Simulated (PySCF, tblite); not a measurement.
# magnesium dihydride (MgH₂): isotopologues and vibrational averages

How do isotopes change the rotational constants and shieldings of magnesium dihydride (MgH₂) (`[MgH2]`)?

Computed with tblite 0.8.0 (tight binding) and PySCF 2.14.0 (DFT, with response routines of our own); each step states its level. Atoms count from 0 throughout.

## 1. The molecule as given

3 atoms, charge 0, multiplicity 1; geometry from: force field or distance geometry start.

Bonds of the start (Å): Mg0–H1 1.82, Mg0–H2 1.78.

## 2. GFN2-xTB relaxation, lowest of a short conformer search

Job settings and geometry (Å):

```
{"job": {"xc": "GFN2-xTB", "basis": "xTB", "kind": "relax"}, "charge": 0, "multiplicity": 1}
Mg     0.027100     0.075500    -0.010600
H     -1.786000    -0.026800    -0.046000
H      1.804800    -0.058900     0.006400
```

Command:

```
$ OMP_NUM_THREADS=1 python ens_run.py task.json out
```

The driver reads the study from task.json and runs its stages one after another.

Output:

```text
step      E/eV     max force
  0     -42.13642    0.779
  1     -42.15219    0.748
  2     -42.27659    0.336
  3     -42.28275    0.129
  4     -42.28449    0.076
  5     -42.28465    0.062
  6     -42.28482    0.038
  7     -42.28491    0.037
  8     -42.28498    0.046
  9     -42.28510    0.057
 10     -42.28532    0.064
 11     -42.28563    0.057
 12     -42.28587    0.033
 13     -42.28596    0.008
 14     -42.28596    0.000
```

Relaxing gained 0.150 eV and moved the atoms by 0.15 Å on average (rms).

## 3. Tight optimisation and Hessian

Job settings and geometry (Å):

```
{"job": {"xc": "PBE0", "basis": "pcSseg-2", "grid": 2, "temperatures": [100, 350], "kind": "geom"}, "charge": 0, "multiplicity": 1}
Mg     0.015305    -0.003728    -0.016764
H     -1.612732     0.011573    -0.040471
H      1.643351    -0.017996     0.007022
```

Output:

```text
step   0  E = -5472.9782020 eV  max force = 0.85622
step   1  E = -5473.0178551 eV  max force = 0.45020
step   2  E = -5473.0413465 eV  max force = 0.06610
step   3  E = -5473.0418043 eV  max force = 0.00653
step   4  E = -5473.0418078 eV  max force = 0.00345
step   5  E = -5473.0418122 eV  max force = 0.00117
step   6  E = -5473.0418122 eV  max force = 0.00117
step   7  E = -5473.0418124 eV  max force = 0.00005
harmonic wavenumbers (cm-1): 443.5 443.6 1605.5 1630.3
```

Wall time 9.7 s (1 thread of Intel Xeon 6975P-C, shared host); peak memory 0.29 GiB.

## 4. Displacements along the modes, parent

Job settings and geometry (Å):

```
{"job": {"xc": "PBE0", "basis": "pcSseg-2", "grid": 2, "temperatures": [100, 350], "kind": "vib", "mass_numbers": [24, 1, 1]}, "charge": 0, "multiplicity": 1}
Mg     0.015308    -0.003384    -0.016738
H     -1.690558     0.012107    -0.041620
H      1.721174    -0.018875     0.008144
```

Output:

```text
mode    cm-1    km/mol   phi_rrr   E(+)/cm-1  E(-)/cm-1
  1    443.51   455.38       0.0      80.75      80.75
  2    443.59   455.38      -0.2      80.75      80.76
  3   1605.52     0.00     586.7     311.23     269.05
  4   1630.27   431.16       0.0     294.78     294.77
```

Wall time 4.3 s (1 thread of Intel Xeon 6975P-C, shared host); peak memory 0.29 GiB.

## 5. Displacements along the modes, 2H at atom 1

Job settings and geometry (Å):

```
{"job": {"xc": "PBE0", "basis": "pcSseg-2", "grid": 2, "temperatures": [100, 350], "kind": "vib", "mass_numbers": [24, 2, 1]}, "charge": 0, "multiplicity": 1}
Mg     0.015308    -0.003384    -0.016738
H     -1.690558     0.012107    -0.041620
H      1.721174    -0.018875     0.008144
```

Output:

```text
mode    cm-1    km/mol   phi_rrr   E(+)/cm-1  E(-)/cm-1
  1    389.14   350.32       0.7      71.24      71.20
  2    389.21   350.32      -0.6      71.21      71.22
  3   1165.79   100.37    -520.1     192.40     229.75
  4   1618.64   230.91    -853.7     263.06     324.32
```

Run time: 4.7 s. Hardware: 1 thread of Intel Xeon 6975P-C, shared host; peak memory 0.29 GiB.

## 6. Displacements along the modes, 2H at atom 1, 2H at atom 2

Job settings and geometry (Å):

```
{"job": {"xc": "PBE0", "basis": "pcSseg-2", "grid": 2, "temperatures": [100, 350], "kind": "vib", "mass_numbers": [24, 2, 2]}, "charge": 0, "multiplicity": 1}
Mg     0.015308    -0.003384    -0.016738
H     -1.690558     0.012107    -0.041620
H      1.721174    -0.018875     0.008144
```

Output:

```text
mode    cm-1    km/mol   phi_rrr   E(+)/cm-1  E(-)/cm-1
  1    325.64   245.45      -0.0      59.10      59.10
  2    325.70   245.45      -0.1      59.10      59.11
  3   1135.71     0.00     348.7     217.56     192.49
  4   1197.02   232.52       0.0     216.21     216.21
```

Run time: 4.5 s. Hardware: 1 thread of Intel Xeon 6975P-C, shared host; peak memory 0.29 GiB.

## 7. Vibrational averages by isotopologue

Job settings and geometry (Å):

```
{"job": {"xc": "PBE0", "basis": "pcSseg-2", "grid": 2, "temperatures": [100, 350], "kind": "iso"}, "charge": 0, "multiplicity": 1}
Mg     0.015308    -0.003384    -0.016738
H     -1.690558     0.012107    -0.041620
H      1.721174    -0.018875     0.008144
```

Output:

```text
parent
  Be/MHz None 86135.892 86135.892
  B0/MHz None 85415.514 85415.514
  ZPE/cm-1 2061.4
  <sigma>(0 K)/ppm 438.590 26.441 26.441
2H at atom 1
  Be/MHz None 58175.142 58175.142
  B0/MHz None 57774.49 57774.49
  ZPE/cm-1 1781.4
  <sigma>(0 K)/ppm 438.174 26.479 26.444
2H at atom 1, 2H at atom 2
  Be/MHz None 43101.054 43101.054
  B0/MHz None 42850.927 42850.927
  ZPE/cm-1 1492.0
  <sigma>(0 K)/ppm 437.705 26.484 26.484
```

1 thread of Intel Xeon 6975P-C, shared host; peak memory 0.29 GiB.

Rotational constants (MHz) at equilibrium and in the ground state:

```csv
isotopologue,Be,B0,zero-point change (cm⁻¹)
parent,86135.9,85415.5,0.0
2H at atom 1,58175.1,57774.5,-280.1
"2H at atom 1, 2H at atom 2",43101.1,42850.9,-569.4
```

Shieldings of the first species (ppm): at equilibrium, the vibrational parts at 0 K, and the averages:

```csv
atom,equilibrium,anharmonic,harmonic,0 K,100 K,350 K
Mg0,435.41,2.55,0.63,438.59,438.73,439.26
H1,26.60,-0.07,-0.09,26.44,26.44,26.41
H2,26.60,-0.07,-0.09,26.44,26.44,26.41
```

Isotope effects on the shieldings at 0 K (ppb; positive means more shielded):

```csv
atom,2H at atom 1,"2H at atom 1, 2H at atom 2"
Mg0,-416,-885
H1,38,44
H2,3,44
```

## 8. Summary of results

```
                   quantity        value
                point group          D∞h
    B0 of the first species  85415.5 MHz
          zero-point energy    2061 cm⁻¹
zero-point change of σ(Mg0)    +3.18 ppm
```

What this shows: Zero-point motion changes the shielding of Mg0 most, by +3.18 ppm. The largest secondary isotope effect is -885 ppb on Mg0, 1 bond from the change (2H at atom 1, 2H at atom 2).
